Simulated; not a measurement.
Species: BF, net charge 0, singlet state. 
Structure (B3LYP-D3(BJ)/def2-TZVP minimum search):
```xyz
2

B      0.0000     0.0000    -0.8132
F      0.0000     0.0000     0.4518
```

Wanted: vertical ionisation energy (to the doublet state of charge +1; each state is the SCF solution reached for its spin), in eV. Correlated levels leave the core frozen unless marked. UHF or UKS for open shells. Spin-orbit coupling is left out. No relativistic terms. CBS marks a two-point X^-3 extrapolation of the correlation energy; Hartree-Fock from the larger set.

| level | program | vertical ionisation energy (eV) |
|---|---|---|
| B3LYP/def2-TZVPD | unnamed code | 11.10 |
| PBE0/def2-TZVPD | unnamed code | ___ |
| wB97X-V/def2-TZVPD | unnamed code | 11.08 |
| CCSD/aug-cc-pVDZ | unnamed code | ___ |
| CCSD/def2-SVPD | unnamed code | ___ |
| CCSD/def2-TZVPPD | unnamed code | ___ |
| CCSD/aug-cc-pVQZ | unnamed code | 11.14 |
| CCSD(T)/CBS(aug-cc-pVTZ,aug-cc-pVQZ) | unnamed code | 11.18 |

Problem. What belongs in the gaps?

Solution. 
- PBE0/def2-TZVPD, vertical ionisation energy (eV): 10.92
- CCSD/aug-cc-pVDZ, vertical ionisation energy (eV): 11.03
- CCSD/def2-SVPD, vertical ionisation energy (eV): 10.95
- CCSD/def2-TZVPPD, vertical ionisation energy (eV): 11.09
